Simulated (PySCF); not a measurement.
Isomers of C5H8. Isolated molecules, 0 K electronic values unless said otherwise. One relaxed conformer stands for each flexible species; it need not be the lowest. Strings in code marks are SMILES.

Level of theory: B3LYP-D3(BJ)/def2-TZVP run with PySCF 2.14.0. B3LYP has the VWN-RPA correlation part, as in Gaussian. 

| species | HOMO–LUMO gap (eV) | HOMO (eV) |
|---|---|---|
| `C1(C)(C=C1)C` | 6.87 | -6.98 |
| `C1(=C)[C@@H](C)C1` | 7.09 | -7.15 |
| `C=C/C=C/C` (C–C–C–C torsion 180°) | … | … |
| `C(=C/C)/C=C` (C–C–C–C torsion 180°) | 5.40 | -6.28 |
| `[C@]12(C)[C@@H](C2)C1` | 7.67 | -6.54 |
| `C(CC)C#C` | 8.10 | … |
| `C=CCC=C` (C–C–C–C torsion 117°, C–C–C–C torsion 117°) | 6.77 | -7.15 |
| `CC(C)=C=C` | … | -6.69 |

What belongs in the gaps?


- `C=C/C=C/C` (C–C–C–C torsion 180°), HOMO–LUMO gap (eV): 5.45
- `C=C/C=C/C` (C–C–C–C torsion 180°), HOMO (eV): -6.26
- `C(CC)C#C`, HOMO (eV): -7.42
- `CC(C)=C=C`, HOMO–LUMO gap (eV): 7.02
